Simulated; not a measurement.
Input file:

```yaml
crystal:
  periodic: [false, false, false]
  atoms:
    - {symbol: C, position_ang: [-0.218250, 0.000000, 0.498768]}
    - {symbol: C, position_ang: [0.205016, 0.000000, -0.624337]}
    - {symbol: H, position_ang: [0.157690, 0.000000, 1.496295]}
basis:
  gaussian: {orbitals: 6-31G}
magnetization: {spin_polarized: false, initial_magnetization: 1}
correlation: {active_space: {window: {electrons: 3, orbitals: 4}, states: [{multiplicity: 2, weights: [1, 1]}, {multiplicity: 4, weights: [1]}], root: 0}}
scf: {lower_state_search: full}
```

```sh
$ dft run in.yaml --threads 1 --pin off --events-out ev --progress --plain --max-ram 2393MiB
```

Roughly how long does this take on 1 thread of Intel Xeon Platinum 8259CL, shared host, and how much host memory?

0.9 s wall and 0.09 GiB.

```
455 factors; integrals over basis functions are off by at most 6.3e-8 eV
mean field evaluation 1: about -2069.4789 eV, gradient 1.2e1 eV
mean field evaluation 2: about -2069.4885 eV, gradient 1.2e1 eV
mean field evaluation 4: about -2070.3229 eV, gradient 3.7e0 eV
mean field evaluation 8: about -2070.5008 eV, gradient 5.0e-1 eV
mean field evaluation 16: about -2068.1637 eV, gradient 2.2e1 eV
mean field evaluation 32: about -2070.0465 eV, gradient 2.6e-6 eV
mean field evaluation 64: about -2070.0465 eV, gradient 6.8e-6 eV
mean field evaluation 96: about -2070.0465 eV, gradient 2.3e-6 eV
mean field evaluation 128: about -2070.0369 eV, gradient 4.0e-2 eV
mean field -2070.51362673 eV, -76.0899723376 hartree, gradient 1.2e-6 eV, S^2 0.750000; 16 other end points of the search recorded, 0 dependent functions left out
reference -2070.51362673 eV, -76.0899723376 hartree; 7, 6 occupied and 13, 14 virtual orbitals, 455 factors
state -2071.56484818 eV, -76.1286040134 hartree
state -2070.35472586 eV, -76.0841328384 hartree
state -2067.39491370 eV, -75.9753617479 hartree
Total energy: -2071.56484818 eV, -76.1286040134 hartree
```

Natural occupations, averaged over the states: 1.3145 1.2721 0.4086 0.0049.
